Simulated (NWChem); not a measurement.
A series in which one site is exchanged, each optimised at PBE0/def2-SVP with NWChem, gas phase unless a solvent is named. For some, no frequency run checked for a minimum. def2 effective core potentials on Zr; no spin-orbit coupling.

A: [F][GeH]([F])[F] (GeHF$_{3}$; site = Ge)
B: [F][TiH]([F])[F] (TiHF3; site = Ti)
C: FC(F)F (CHF₃; site = C)
D: [F][ZrH]([F])[F] (ZrHF3; site = Zr)

**Question.** Rank them by lowest singlet excitation, CAM-B3LYP/def2-SVPD, TDA (eV), lowest first.

**Answer.** B (4.31), D (5.53), A (9.69), C (11.00)
